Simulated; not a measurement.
bcc Ta, treated with PBE (plane waves, PAW).

A relaxed, unreconstructed slab of the (311) face has 22 atoms, two equal faces of 36.564 Å² each and an energy of -218497.0958 eV. A bulk cell of 11 atoms with the same orientation and in-plane k mesh has -109254.7616 eV. Energies are extrapolated to zero smearing.

Run with plane-wave cutoff 500 eV, 12×12×1 k mesh (along the axes of the cell as run), Fermi–Dirac smearing 0.1 eV, scalar-relativistic PAW data made under PBE.

Worked out: γ = (E_slab − N E_bulk per atom)/2A = [-218497.0958 − 22 × (-109254.7616/11)]/(2 × 36.564) = 0.1699 eV/Å². With 16.022 J/m² per eV/Å² this is 2.72 J/m², or 6.21 eV per surface cell and face.

The program is a quantum-chemistry and plane-wave code.
